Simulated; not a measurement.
The input, for the program:

```yaml
crystal:
  periodic: [false, false, false]
  atoms:
    - {symbol: Si, position_ang: [0.157117, -0.004982, 1.769023]}
    - {symbol: As, position_ang: [-0.087555, 0.003392, -0.639030]}
    - {symbol: H, position_ang: [1.023529, 1.065096, -0.905368]}
    - {symbol: H, position_ang: [1.106631, -1.178436, -0.887153]}
basis:
  gaussian: {orbitals: def2-TZVPP}
magnetization: {spin_polarized: false, initial_magnetization: 3}
correlation: {method: fci, electrons: all}
accuracy: high
```

```sh
$ dft run in.yaml --threads 1 --pin off --events-out ev --progress --plain --max-ram 2393MiB
```

Question: How does this run end?

Answer: Out of memory. The input was made wrong on purpose (too large for memory), so the run isn't a sound calculation of what was asked.
```
1803 factors; integrals over basis functions are off by at most 4.7e-9 eV
mean field evaluation 1: about -68685.5724 eV, gradient 9.5e0 eV
mean field evaluation 2: about -68685.5785 eV, gradient 9.5e0 eV
mean field evaluation 4: about -68686.5487 eV, gradient 2.3e0 eV
mean field evaluation 8: about -68686.7046 eV, gradient 5.8e-1 eV
mean field evaluation 16: about -68686.7351 eV, gradient 6.6e-7 eV
mean field -68686.73511977 eV, -2524.1909581102 hartree, gradient 2.6e-8 eV, S^2 3.750000; 0 other end points of the search recorded, 0 dependent functions left out
reference -68686.73511977 eV, -2524.1909581102 hartree; 26, 23 occupied and 92, 95 virtual orbitals, 1803 factors
Error: with its determinants' occupation strings, the run needs more than 1.7e10 GiB of memory, and 2.33 GiB are given
refused for memory
```

Run time: the run behind this (4 atoms in its input) lasted 20 s of wall time on one thread of Arm Neoverse V1. The host was shared, and the program was a development build.
